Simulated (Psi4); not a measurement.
# SiH3O2 (SMILES O[SiH]O): UTPSSh/def2-TZVP

Aim: the vertical ionisation energy of SiH3O2 at UTPSSh/def2-TZVP, from 2 runs. 

Program for the calculation: Psi4 1.11.

2 further runs of the same task are left out: 2 set aside as unsound or not needed.

### Step 1. The molecule

SiH3O2 has 6 atoms, charge 0, and is taken as a doublet. As SMILES, `O[SiH]O`. Geometry: relaxed at PBE0-D4/def2-TZVP. This is one conformer, not always the lowest.

Bond lengths: O1–Si2 1.652 Å, Si2–O3 1.641 Å, O1–H4 0.958 Å, Si2–H5 1.496 Å, O3–H6 0.959 Å. Angles: O1–Si2–O3 107.5°, O1–Si2–H5 112.0°, O3–Si2–H5 104.2°, Si2–O1–H4 117.1°, Si2–O3–H6 117.2°.

### Step 2. Energy and gradient at UTPSSh/def2-TZVP

h3o2si.inp reads:

```
memory 1.6 GB

molecule molecule1 {
  0 2
  O     -2.24159313    -0.83790456    -0.38266954
  Si     0.67822271     0.15741419    -0.86379381
  O      2.02389668     0.48188016     1.91032414
  H     -3.07137187    -1.66106926    -1.76632701
  H      0.74417415     2.75767733    -1.97249613
  H      1.86648249    -0.89799785     3.07496235
  units au
  symmetry c1
}

set basis def2-TZVP
set reference uks
set puream true
set e_convergence 1e-09
set d_convergence 1e-08
set scf_type pk
set dft_radial_points 99
set dft_spherical_points 590
set maxiter 200

result, w = gradient("tpssh", return_wfn=True)
```

The run is started by

```sh
$ psi4 -n 1 h3o2si.inp h3o2si.out
```

h3o2si.out, cut to the lines that bear on the results:

```text
[...]
  Running in c1 symmetry.
[...]
  Nuclear repulsion =  111.608997689868531
[...]
  Multiplicity = 2
[...]
  Nalpha       = 17
  Nbeta        = 16
[...]
    Number of basis functions: 117
[...]
   @UKS iter   1:  -441.51224045107188   -1.90615e-01   8.85345e-03 DIIS/ADIIS
[...]
   @UKS iter  13:  -441.87557216094507   -2.61480e-12   4.31541e-09 DIIS
[...]
   @S^2 Observed:                7.524581941E-01
[...]
    Orbital Energies [Eh]
    ---------------------
    Alpha Occupied:
       1A    -66.011151     2A    -19.065992     3A    -19.063574
       4A     -5.237080     5A     -3.586773     6A     -3.584502
       7A     -3.582587     8A     -1.003409     9A     -0.984360
      10A     -0.559939    11A     -0.505129    12A     -0.414537
      13A     -0.382149    14A     -0.354717    15A     -0.332601
      16A     -0.320270    17A     -0.189149
    Alpha Virtual:
      18A      0.006732    19A      0.013355    20A      0.069694
      21A      0.078596    22A      0.099402    23A      0.162104
      24A      0.198166    25A      0.227556    26A      0.234276
[...]
  @UKS Final Energy:  -441.87557216094507
   => Energetics <=
    Nuclear Repulsion Energy =            111.6089976898685308
    One-Electron Energy =                -832.6487660954062449
    Two-Electron Energy =                 314.7030457172408546
    DFT Exchange-Correlation Energy =     -35.5388494726481667
    Empirical Dispersion Energy =           0.0000000000000000
    VV10 Nonlocal Energy =                  0.0000000000000000
    Total Energy =                       -441.8755721609450688
[...]
 Multipole Moments:
 ------------------------------------------------------------------------------------
     Multipole            Electronic (a.u.)      Nuclear  (a.u.)        Total (a.u.)
 ------------------------------------------------------------------------------------
 L = 1.  Multiply by 2.5417464519 to convert [e a0] to [Debye]
 Dipole X            :          0.3137606           -0.5803200           -0.2665594
 Dipole Y            :         -0.7805122            0.1254905           -0.6550217
 Dipole Z            :          0.0954747           -0.3258423           -0.2303676
 Magnitude           :                                                    0.7437584
[...]
  -Total Gradient:
     Atom            X                  Y                   Z
    ------   -----------------  -----------------  -----------------
       1        0.002060874473    -0.000935269478    -0.004153484372
       2       -0.002875856277    -0.001059016023     0.005838565132
       3       -0.001927520547    -0.004093291416    -0.001070143024
       4        0.002474396491     0.002193636395     0.003455818372
       5        0.000093683651     0.000580101114    -0.000885802469
       6        0.000144787958     0.003309356282    -0.003190830592
[...]
```

It took 59 s on 1 thread of Intel Xeon 6975P-C (Granite Rapids), shared host; peak memory 0.7 GiB.

### Step 3. The singlet cation: the energy at TPSSh/def2-TZVP

job.inp reads:

```
memory 1600 mb

molecule m {
  1 1
  O     -1.186200    -0.443400    -0.202500
  Si     0.358900     0.083300    -0.457100
  O      1.071000     0.255000     1.010900
  H     -1.625300    -0.879000    -0.934700
  H      0.393800     1.459300    -1.043800
  H      0.987700    -0.475200     1.627200
  units angstrom
  symmetry c1
  no_reorient
  no_com
}

set {
  reference            rks
  puream               true
  e_convergence        1e-09
  d_convergence        1e-08
  scf_type             pk
  dft_radial_points    99
  dft_spherical_points 590
}

energy("tpssh/def2-TZVP")
```

The run is started by

```sh
$ psi4 job.inp job.out -n 1
```

job.out, cut to the lines that bear on the results:

```text
[...]
  Running in c1 symmetry.
[...]
  Nuclear repulsion =  111.608997635231759
[...]
  Multiplicity = 1
[...]
  Nalpha       = 16
  Nbeta        = 16
[...]
    Number of basis functions: 117
[...]
   @RKS iter   1:  -441.23414875386032    8.74769e-02   8.45698e-03 ADIIS/DIIS
[...]
   @RKS iter  12:  -441.57697680674232   -2.50111e-12   3.44603e-09 DIIS
[...]
    Orbital Energies [Eh]
    ---------------------
    Doubly Occupied:
       1A    -66.325683     2A    -19.331727     3A    -19.325473
       4A     -5.547558     5A     -3.899790     6A     -3.893154
       7A     -3.891265     8A     -1.254449     9A     -1.233675
      10A     -0.811754    11A     -0.752460    12A     -0.667689
      13A     -0.629054    14A     -0.601122    15A     -0.576028
      16A     -0.567414
[...]
  @RKS Final Energy:  -441.57697680674232
   => Energetics <=
    Nuclear Repulsion Energy =            111.6089976352317592
    One-Electron Energy =                -823.7126823508533562
    Two-Electron Energy =                 305.7557077048338670
    DFT Exchange-Correlation Energy =     -35.2289997959545644
    Empirical Dispersion Energy =           0.0000000000000000
    VV10 Nonlocal Energy =                  0.0000000000000000
    Total Energy =                       -441.5769768067423229
[...]
 Multipole Moments:
 ------------------------------------------------------------------------------------
     Multipole            Electronic (a.u.)      Nuclear  (a.u.)        Total (a.u.)
 ------------------------------------------------------------------------------------
 L = 1.  Multiply by 2.5417464519 to convert [e a0] to [Debye]
 Dipole X            :         -6.8760070            7.2928311            0.4168241
 Dipole Y            :         -0.2898709           -0.4457864           -0.7356573
 Dipole Z            :         -0.6252794           -0.5357374           -1.1610168
 Magnitude           :                                                    1.4362778
[...]
```

Wall time 29 s (1 thread of Intel Xeon 6975P-C (Granite Rapids), shared host); peak memory 0.71 GiB.

### Step 4. What came out

Level: UTPSSh/def2-TZVP.

| quantity | value |
| --- | --- |
| doublet SiH3O2: total energy | -441.87557 Eh |
| doublet SiH3O2: dipole moment | 1.89 D |
| doublet SiH3O2: HOMO energy (highest over α and β) | -5.15 eV |
| doublet SiH3O2: LUMO energy (lowest over α and β) | -2.36 eV |
| doublet SiH3O2: ⟨S²⟩ | 0.752 |
| doublet SiH3O2: largest force on an atom | 0.339 eV/Å |
| singlet cation: total energy | -441.57698 Eh |
| singlet cation: HOMO energy | -15.44 eV |
| singlet cation: LUMO energy | -10.85 eV |
| singlet cation: HOMO–LUMO gap | 4.59 eV |
| vertical ionisation energy (to the singlet cation) | 8.125 eV |

In words: The vertical ionisation energy comes to 8.13 eV (784 kJ/mol). The largest force (doublet SiH3O2) is 0.34 eV/Å: the shape isn't a stationary point for this species at this level. Only the singlet of the ionised species was computed; a triplet could lie lower.
